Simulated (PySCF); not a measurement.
Geometries of 3 isomers of C5H4S, from PBE0-D3(BJ)/def2-SVP geometry optimisation, gas phase (PySCF 2.14.0). One conformer each, no zero-point energy, no frequencies.

Problem. Which is lowest in electronic energy at this level?
A.
```xyz
10
angstrom
C      2.069   -0.377    0.145
C      0.904   -0.042    0.062
C     -0.473    0.304   -0.025
C     -1.536   -0.748    0.196
C     -0.801    1.561   -0.306
S     -1.202    3.026   -0.635
H      3.101   -0.663    0.217
H     -2.543   -0.322    0.092
H     -1.439   -1.179    1.204
H     -1.421   -1.562   -0.536
```
B.
```xyz
10
angstrom
C      2.412    0.097    0.487
C      1.338   -0.120   -0.027
C      0.032   -0.388   -0.623
C     -1.094   -0.318    0.384
C     -2.073    0.555    0.330
S     -3.236    1.593    0.255
H      3.366    0.294    0.938
H      0.047   -1.390   -1.086
H     -0.153    0.326   -1.442
H     -1.083   -1.019    1.227
```
C.
```xyz
10
angstrom
S      2.772   -0.181    0.200
C      1.155   -0.075    0.082
C      0.196   -1.200    0.068
C     -1.042   -0.676   -0.041
C     -0.942    0.805   -0.101
C      0.357    1.164   -0.029
H      0.492   -2.245    0.135
H     -1.982   -1.230   -0.080
H     -1.798    1.476   -0.190
H      0.792    2.161   -0.044
```

Solution. C. That is `S=C1C=CC=C1` (cyclopentadienethione), 39.6 kcal/mol below the next.

| SMILES | atoms numbered as above | E (Eh) | relative (kcal/mol) | relative (kJ/mol) | dipole (D) |
| --- | --- | --- | --- | --- | --- |
| S=C1C=CC=C1 | [S:1]=[C:2]1[CH:3]=[CH:4][CH:5]=[CH:6]1 | -590.44297 | 0.0 | 0.0 | 2.19 |
| C#CC(C)=C=S | [CH:1]#[C:2][C:3]([CH3:4])=[C:5]=[S:6] | -590.37986 | 39.6 | 165.7 | 0.97 |
| C#CCC=C=S | [CH:1]#[C:2][CH2:3][CH:4]=[C:5]=[S:6] | -590.37120 | 45.0 | 188.4 | 1.01 |

As drawn, the highest has a C≡C bond and cumulated double bonds, which the lowest lacks.

Cost: 3 timed runs behind this (PBE0-D3(BJ)/def2-SVP geometry optimisation; inputs of 10 atoms) took 12 to 70 s of wall time each, on one thread of Arm Neoverse V2 (where recorded). Some hosts were shared with other jobs.
